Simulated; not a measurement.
Stretching the C1–H2 bond in CH4 (SMILES C) (multiplicity 1 held, fragments rigid). Energies count from the point at 1.089 Å.
Geometry at that point (charge 0, multiplicity 1):
```xyz
5

C      0.00000     0.00000     0.00000
H     -0.71002    -0.27341    -0.77939
H      0.12630     1.08177     0.01283
H     -0.37573    -0.33315     0.96653
H      0.95944    -0.47521    -0.19997
```

Signs of static correlation in cc-pVTZ, with CASSCF(2,2), from runs.

```json
[
 {"R (Å)": "0.871", "T1 of restricted CCSD": "0.007", "⟨S²⟩ of UHF": "0.000", "largest double amplitude of restricted CCSD": "0.035", "weight of the CASSCF reference in MRCISD": "0.939", "CASSCF natural occupations": "1.99 0.01"},
 {"R (Å)": "0.980", "T1 of restricted CCSD": "0.007", "⟨S²⟩ of UHF": "0.000", "largest double amplitude of restricted CCSD": "0.035", "weight of the CASSCF reference in MRCISD": "0.939", "CASSCF natural occupations": "1.99 0.01"},
 {"R (Å)": "1.089", "T1 of restricted CCSD": "0.007", "⟨S²⟩ of UHF": "0.000", "largest double amplitude of restricted CCSD": "0.035", "weight of the CASSCF reference in MRCISD": "0.938", "CASSCF natural occupations": "1.98 0.02"},
 {"R (Å)": "1.198", "T1 of restricted CCSD": "0.008", "⟨S²⟩ of UHF": "0.000", "largest double amplitude of restricted CCSD": "0.044", "weight of the CASSCF reference in MRCISD": "0.938", "CASSCF natural occupations": "1.98 0.02"},
 {"R (Å)": "1.307", "T1 of restricted CCSD": "0.009", "⟨S²⟩ of UHF": "0.000", "largest double amplitude of restricted CCSD": "0.048", "weight of the CASSCF reference in MRCISD": "0.938", "CASSCF natural occupations": "1.97 0.03"},
 {"R (Å)": "1.470", "T1 of restricted CCSD": "0.011", "⟨S²⟩ of UHF": "0.000", "largest double amplitude of restricted CCSD": "0.049", "weight of the CASSCF reference in MRCISD": "0.937", "CASSCF natural occupations": "1.94 0.06"},
 {"R (Å)": "1.634", "T1 of restricted CCSD": "0.014", "⟨S²⟩ of UHF": "0.000", "largest double amplitude of restricted CCSD": "0.083", "weight of the CASSCF reference in MRCISD": "0.937", "CASSCF natural occupations": "1.91 0.09"},
 {"R (Å)": "1.906", "T1 of restricted CCSD": "0.023", "⟨S²⟩ of UHF": "0.529", "largest double amplitude of restricted CCSD": "0.184", "weight of the CASSCF reference in MRCISD": "0.938", "CASSCF natural occupations": "1.83 0.17"},
 {"R (Å)": "2.178", "T1 of restricted CCSD": "0.035", "⟨S²⟩ of UHF": "[?]", "largest double amplitude of restricted CCSD": "0.290", "weight of the CASSCF reference in MRCISD": "0.939", "CASSCF natural occupations": "1.71 0.29"},
 {"R (Å)": "2.505", "T1 of restricted CCSD": "0.052", "⟨S²⟩ of UHF": "0.923", "largest double amplitude of restricted CCSD": "0.424", "weight of the CASSCF reference in MRCISD": "0.939", "CASSCF natural occupations": "1.54 0.46"},
 {"R (Å)": "2.941", "T1 of restricted CCSD": "0.075", "⟨S²⟩ of UHF": "0.983", "largest double amplitude of restricted CCSD": "[?]", "weight of the CASSCF reference in MRCISD": "0.940", "CASSCF natural occupations": "1.32 0.68"},
 {"R (Å)": "3.485", "T1 of restricted CCSD": "0.096", "⟨S²⟩ of UHF": "1.003", "largest double amplitude of restricted CCSD": "0.772", "weight of the CASSCF reference in MRCISD": "0.940", "CASSCF natural occupations": "1.15 0.85"}
]
```

What belongs in the gaps?


- 2.178, ⟨S²⟩ of UHF: 0.791
- 2.941, largest double amplitude of restricted CCSD: 0.600

Doubts at one or more of the structures used: a restricted determinant that unrestricted orbitals would lower (R-CCSD(T)/cc-pVTZ); other coupled-cluster roots lie near (R-CCSD(T)/cc-pVTZ); T1 above 0.05 (R-CCSD(T)/cc-pVTZ, U-CCSD(T)/cc-pVTZ); a spin-contaminated determinant (U-CCSD(T)/cc-pVTZ).
